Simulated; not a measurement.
# How the LO phonon frequency at L of zinc-blende GaP moves with the method

No measured value is used here.

```tsv
level (code)	value (cm⁻¹)	cell (Å³/atom)
LDA	371	19.59
PBE	352	20.87
r²SCAN	372	20.25
PBE0	376	20.35
Hartree–Fock	___	21.35
```

Question: What belongs in the gaps?

Answer: 
- Hartree–Fock, value (cm⁻¹): 397

Each level is taken at its own relaxed cell. Cutoffs and k meshes differ between the levels. The program's density-functional and Hartree–Fock values are scalar-relativistic unless marked +SOC, with PAW data made under PBE.
